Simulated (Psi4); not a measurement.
# S2F2 (Thio-thionyl fluoride): wB97X-V/def2-SVPD

Aim: the vertical ionisation energy of S2F2 (Thio-thionyl fluoride) at wB97X-V/def2-SVPD, from 2 runs. 

Program for the calculation: Psi4 1.11.

## (1) The structure to begin with

The species is S2F2 (4 atoms), meant as a singlet with charge 0. SMILES: `FS(F)=S`. Geometry: relaxed at PBE0-D4/def2-TZVP.

Bond lengths: F1–S2 1.606 Å, S2–F3 1.606 Å, S2–S4 1.859 Å. Angles: F1–S2–F3 92.0°, F1–S2–S4 107.9°, F3–S2–S4 107.9°.

## (2) A single-point energy at wB97X-V/def2-SVPD

The input, calc.py:

```python
import psi4

psi4.set_memory('1600 MB')
psi4.set_num_threads(1)
psi4.set_output_file('psi4.out', False)

geom = psi4.geometry("""
F      0.734930     0.336790     1.199050
S     -0.480890    -0.090070     0.240730
F      0.313460    -1.382440    -0.286190
S     -0.567510     1.135710    -1.153590
symmetry c1
""")

psi4.set_options({
    'basis': 'def2-SVPD',
    'puream': True,
    'e_convergence': 1e-09,
    'd_convergence': 1e-08,
    'scf_type': 'pk',
    'dft_radial_points': 99,
    'dft_spherical_points': 590,
})

e = psi4.energy("WB97X-V")
print(f'total energy {e:.8f} hartree = {e * 27.211386:.5f} eV')
```

Run with:

```
$ python calc.py
```

psi4.out:

```text
[...]
  Running in c1 symmetry.
[...]
  Nuclear repulsion =  240.671041710624763
[...]
  Multiplicity = 1
[...]
  Nalpha       = 25
  Nbeta        = 25
[...]
    Number of basis functions: 100
[...]
   @RKS iter   1:  -995.32198008631076    1.56857e-01   5.19220e-03 ADIIS/DIIS
[...]
   @RKS iter  13:  -995.44191369934276   -2.95586e-12   4.53962e-09 DIIS
[...]
    Orbital Energies [Eh]
    ---------------------
    Doubly Occupied:
       1A    -89.094140     2A    -88.876486     3A    -24.832227
       4A    -24.832206     5A     -8.267606     6A     -8.076864
       7A     -6.230166     8A     -6.228837     9A     -6.218793
      10A     -6.039804    11A     -6.032145    12A     -6.029359
      13A     -1.411255    14A     -1.352367    15A     -1.010443
      16A     -0.813766    17A     -0.708612    18A     -0.672598
      19A     -0.643774    20A     -0.594379    21A     -0.587084
      22A     -0.568908    23A     -0.477367    24A     -0.414158
      25A     -0.387742
[...]
  @RKS Final Energy:  -995.44191369934276
   => Energetics <=
    Nuclear Repulsion Energy =            240.6710417106247633
    One-Electron Energy =               -1854.8052854793775168
    Two-Electron Energy =                 672.3544439712119356
    DFT Exchange-Correlation Energy =     -53.8680087359040414
    Empirical Dispersion Energy =           0.0000000000000000
    VV10 Nonlocal Energy =                  0.2058948341019440
    Total Energy =                       -995.4419136993427628
[...]
 Multipole Moments:
 ------------------------------------------------------------------------------------
     Multipole            Electronic (a.u.)      Nuclear  (a.u.)        Total (a.u.)
 ------------------------------------------------------------------------------------
 L = 1.  Multiply by 2.5417464519 to convert [e a0] to [Debye]
 Dipole X            :          0.8775165           -1.2613671           -0.3838507
 Dipole Y            :         -1.2857545            1.2580585           -0.0276959
 Dipole Z            :          1.2393324           -1.0982994            0.1410330
 Magnitude           :                                                    0.4098764
[...]
```

On the terminal:

```text
total energy -995.44191370 hartree = -27087.35415 eV
```

Wall time 50 s (1 thread of Intel Xeon at 2.70GHz, shared host); peak memory 0.79 GiB.

## (3) The doublet cation, same level

The input, calc.in:

```
memory 1600 mb

molecule mol {
  1 2
  F      1.38881642     0.63644086     2.26587611
  S     -0.90875040    -0.17020763     0.45491377
  F      0.59235355    -2.61243298    -0.54082072
  S     -1.07243847     2.14618086    -2.17996916
  units bohr
  symmetry c1
}

set globals {
  basis                def2-SVPD
  reference            uks
  puream               true
  e_convergence        1e-09
  d_convergence        1e-08
  scf_type             pk
  dft_radial_points    99
  dft_spherical_points 590
  maxiter              100
}

energy("wb97x-v")
```

Run with:

```
$ psi4 -i calc.in -o calc.out -n 1
```

calc.out:

```text
[...]
  Running in c1 symmetry.
[...]
  Nuclear repulsion =  240.671041810069113
[...]
  Multiplicity = 2
[...]
  Nalpha       = 25
  Nbeta        = 24
[...]
    Number of basis functions: 100
[...]
   @UKS iter   1:  -994.87185090028515    6.06986e-01   5.67730e-03 DIIS/ADIIS
[...]
   @UKS iter  17:  -995.04963366954826   -1.18234e-11   4.14540e-09 DIIS
[...]
   @S^2 Observed:                7.575279316E-01
[...]
    Orbital Energies [Eh]
    ---------------------
    Alpha Occupied:
       1A    -89.364726     2A    -89.208087     3A    -25.080657
       4A    -25.080636     5A     -8.538695     6A     -8.405420
       7A     -6.500379     8A     -6.499156     9A     -6.491551
      10A     -6.370962    11A     -6.364566    12A     -6.355571
      13A     -1.655701    14A     -1.593349    15A     -1.300541
      16A     -1.083853    17A     -0.948659    18A     -0.922446
      19A     -0.902165    20A     -0.839373    21A     -0.830446
      22A     -0.802401    23A     -0.748092    24A     -0.699663
      25A     -0.697492
    Alpha Virtual:
[...]
  @UKS Final Energy:  -995.04963366954826
   => Energetics <=
    Nuclear Repulsion Energy =            240.6710418100691129
    One-Electron Energy =               -1841.2078207903625753
    Two-Electron Energy =                 658.9752005980725471
    DFT Exchange-Correlation Energy =     -53.6915284579297847
    Empirical Dispersion Energy =           0.0000000000000000
    VV10 Nonlocal Energy =                  0.2034731706025336
    Total Energy =                       -995.0496336695482569
[...]
 Multipole Moments:
 ------------------------------------------------------------------------------------
     Multipole            Electronic (a.u.)      Nuclear  (a.u.)        Total (a.u.)
 ------------------------------------------------------------------------------------
 L = 1.  Multiply by 2.5417464519 to convert [e a0] to [Debye]
 Dipole X            :          0.4481968           -1.2613671           -0.8131703
 Dipole Y            :         -0.5683164            1.2580585            0.6897421
 Dipole Z            :          0.5306902           -1.0982994           -0.5676092
 Magnitude           :                                                    1.2079612
[...]
```

Run time: 69 s. Hardware: 1 thread of Intel Xeon at 2.70GHz, shared host; peak memory 0.79 GiB.

## (4) Outcome

At wB97X-V/def2-SVPD:

| quantity | value |
| --- | --- |
| singlet S2F2: total energy | -995.44191 Eh |
| singlet S2F2: dipole moment | 1.04 D |
| singlet S2F2: HOMO energy | -10.55 eV |
| singlet S2F2: LUMO energy | -0.21 eV |
| singlet S2F2: HOMO–LUMO gap | 10.34 eV |
| doublet cation: total energy | -995.04963 Eh |
| doublet cation: HOMO energy (highest over α and β) | -18.62 eV |
| doublet cation: LUMO energy (lowest over α and β) | -10.82 eV |
| doublet cation: ⟨S²⟩ | 0.758 |
| vertical ionisation energy (to the doublet cation) | 10.674 eV |

The vertical ionisation energy comes to 10.67 eV (1030 kJ/mol). The negative HOMO energy of the first species, 10.55 eV, lies 0.12 eV below that difference.
